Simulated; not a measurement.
Input (B3LYP/def2-TZVPD):

Input:
```yaml
crystal:
  periodic: [false, false, false]
  atoms:
    - {symbol: Sb, position_ang: [0.00000000, 0.00000000, 0.00000000]}
basis:
  gaussian:
    orbitals: def2-TZVPD
hamiltonian:
  xc: {name: B3LYP}
total_charge: 1
magnetization: {spin_polarized: true, initial_magnetization: 2}
scf: {lower_state_search: full}
```

Output:

```
Functional definition: B3LYP
integrals: 0.01 GiB planned
441 factors; their error is unknown
mean field: 0.14 GiB planned
mean field evaluation 1: about -6529.4228 eV, gradient 7.5e0 eV
mean field evaluation 2: about -6529.5637 eV, gradient 5.8e0 eV
mean field evaluation 4: about -6529.6381 eV, gradient 2.4e-2 eV
mean field evaluation 8: about -6529.7951 eV, gradient 2.0e-3 eV
mean field evaluation 16: about -6529.7950 eV, gradient 1.2e-1 eV
mean field evaluation 32: about -6529.8013 eV, gradient 1.3e-1 eV
mean field -6529.79507610 eV, -239.9655429925 hartree, gradient 3.6e-5 eV, S^2 2.001773; 5 other end points of the search recorded, 0 dependent functions left out
reference -6529.79523894 eV, -239.9655489767 hartree; 12, 10 occupied and 44, 46 virtual orbitals, 441 factors
Total energy: -6529.79523894 eV, -239.9655489767 hartree
```
